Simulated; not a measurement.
`CN(C)CF` → `[CH]F` + `CNC` at 600 K and 1 bar (formal loss of a carbene).

Isolated molecules relaxed with PBE0-D4/def2-TZVP; ΔE leaves out vibrations. CCSD(T)/CBS is the MP2 limit (def2-TZVPP, def2-QZVPP) plus CCSD(T) − MP2 in def2-TZVPP, frozen cores. This one scheme is used for every species. Each species was taken in one conformer, which may not be the lowest.

```
  species  CCSD(T)/CBS energy (Eh)  H − E (kJ/mol)  S (J/(mol·K))
`CN(C)CF`               -273.45091           356.7          408.1
  `[CH]F`               -138.29972            54.0          249.2
    `CNC`               -135.00321           284.6          333.5
```

H − E and S are ideal-gas, rigid-rotor, harmonic terms from PBE0-D4/def2-TZVP, for one conformer and one mirror image of each species. 1 Eh = 2625.50 kJ/mol, R = 8.31446 J/(mol·K).

Q: By hand: ΔE, ΔH, ΔS and ΔG.

A: ΔE = (-138.29972) + (-135.00321) − (-273.45091) = 0.14798 Eh = 388.5 kJ/mol. Δ(H − E) = 54.0 + 284.6 − 356.7 = -18.1, so ΔH = 370.4 kJ/mol. ΔS = 249.2 + 333.5 − 408.1 = 174.6 J/(mol·K). ΔG = 370.4 − 600 × (174.6)/1000 = 265.6 kJ/mol.

Q: By hand: the equilibrium constant, and the temperature at which ΔG would vanish if ΔH and ΔS stayed fixed.

A: log₁₀ K = −ΔG/(RT ln 10) = -23.1. ΔG = 0 at ΔH/ΔS = 2121 K.

The number of gas molecules changes by +1, which sets the sign of ΔS. A doubt of 5 kJ/mol in ΔE shifts log₁₀ K by 0.4 here. Other conformers and mirror images would add mixing entropy, several J/(mol·K) or more a flexible species. These are equilibria of isolated gas molecules and say nothing of rates. Largest T1 diagnostic: 0.018 (customary marks: 0.02 for closed shells, 0.045 for open ones).

Wall-clock times of runs on species here (3 to 13 atoms): PBE0-D4/def2-TZVPP single point (3 runs), 0.71 to 2.2 s each; PBE0-D4/def2-TZVP relaxation (3 runs), 6 to 17 s each; MP2/def2-QZVPP single point (2 runs), 12 to 22 s each; PBE0-D4/def2-TZVP vibrational analysis (3 runs), 5.5 s to 2.2 min each. They ran on 2 to 4 threads of Arm Neoverse V2 (where recorded). Some hosts were shared, and the program was a development build.
